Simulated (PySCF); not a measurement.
Consider cyclopentadiene, `C1=CCC=C1` (C5H6). Optimised structure (Å), atoms numbered from 1:
```
C    -1.0514    0.7478   -0.2069
C     0.2342    1.1586   -0.1594
C     1.1137   -0.0241    0.0938
C     0.1524   -1.1662    0.1839
C    -1.1024   -0.6992    0.0067
H    -1.9238    1.3816   -0.3769
H     0.5983    2.1794   -0.2822
H     1.7064    0.0920    1.0210
H     1.8550   -0.1696   -0.7146
H     0.4441   -2.2015    0.3649
H    -2.0181   -1.2933    0.0181
```

Energies: ωB97X-D3(BJ)/ma-def2-TZVP (PySCF, density fitting, integration grid level 2) on PBE0-D3(BJ)/def2-SVP structures. Zero-point and thermal terms (298.15 K, 1 bar) come from unscaled PBE0-D3(BJ)/def2-SVP harmonic frequencies, with soft modes damped to free rotors in the entropy.

Problem. What are the vertical and the adiabatic ionisation energy for forming the radical cation?

Solution. 8.49 eV vertical and 8.32 eV adiabatic, the latter with zero-point energy.

Problem. Where does the unpaired spin of the relaxed radical cation sit?

Solution. C4 (alkene carbon) 0.47, C2 (alkene carbon) 0.47 (intrinsic atomic orbital populations).

Problem. What oxidation potential follows in acetonitrile (IEF-PCM), given that Fc+/Fc comes at 4.54 V absolute with this functional and basis?

Solution. In the gas phase ΔG of oxidation is 8.300 eV, and solvation is -10.1 kJ/mol for the parent and -237.2 kJ/mol for the product, so the absolute potential is 5.95 V, or 1.40 V against Fc+/Fc. Fc+/Fc in acetonitrile, 4.54 V, is ωB97X-D3(BJ)/ma-def2-TZVP on PBE0-D3(BJ)/def2-SVP structures with GFN2-xTB thermal terms. Benchmark calculations put it near 5.0 V in acetonitrile and DMSO, so it is about 0.5 V low, and the value against it can read up to that much too high. The solvent is electrostatics only, on gas-phase structures; the absolute scale refers to an electron at rest in vacuum.

Problem. How far is −ε(HOMO) from the vertical value by ΔSCF?

Solution. −ε(HOMO) = 8.64 eV, which is 0.15 eV above the ΔSCF value.

Differences come from unrounded values, so a last digit can differ from that of the printed terms.

The PySCF run behind this (11 atoms in its input) needed 8.7 min (wall time) on one thread of Arm Neoverse V1, with a peak memory of 0.79 GiB. The host was shared with other jobs.
